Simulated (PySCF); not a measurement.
Donors bound to Ga(CH3)3. Isolated molecules, 0 K electronic values unless said otherwise. One relaxed conformer stands for each flexible species; it need not be the lowest. Strings in code marks are SMILES. All members: neutral, multiplicity 1. Level: M06-2X/def2-TZVP // PBE0-D3(BJ)/def2-SVP (PySCF). Delta-SCF ions had no search for a lower state.  The removal energy is E(N − 1 electrons) − E(N electrons) at the parent's geometry; ε(HOMO) is measured against the vacuum level.

```
species               −ε(HOMO) (eV)  vertical ionisation energy (Delta-SCF) (eV)
--------------------  -------------  -------------------------------------------
`CN(C)C`                       7.45                                         8.43
[Ga(CH3)3(pyridine)]           7.67                                         8.52
[Ga(CH3)3(CH3CN)]              7.67                                         8.59
[Ga(CH3)3(NCH)]                7.88                                         8.84
[Ga(CH3)3(NH3)]                7.89                                         8.87
[Ga(CH3)3(H2S)]                8.23                                     withheld
`CO`                           9.59                                        11.04
`C#N`                         11.78                                        13.66
```

Question: Fit vertical ionisation energy (Delta-SCF) = a + b·x to the 7 complete rows by least squares, with x = −ε(HOMO) in eV. Give a, b and the rms residual, and predict the withheld value.

Answer: Means of the 7 rows: x̄ = 8.5614, ȳ = 9.7071 eV. Σ(x − x̄)² = 15.157 and Σ(x − x̄)(y − ȳ) = 18.72, so b = 1.235 and a = ȳ − b·x̄ = -0.866 eV. The rms residual is 0.056 eV. At x = 8.23 the line gives 9.30 eV. The run for [Ga(CH3)3(H2S)] gave 9.17 eV, so the line is off by 0.13 eV, more than twice the rms residual.

Codes: PySCF.
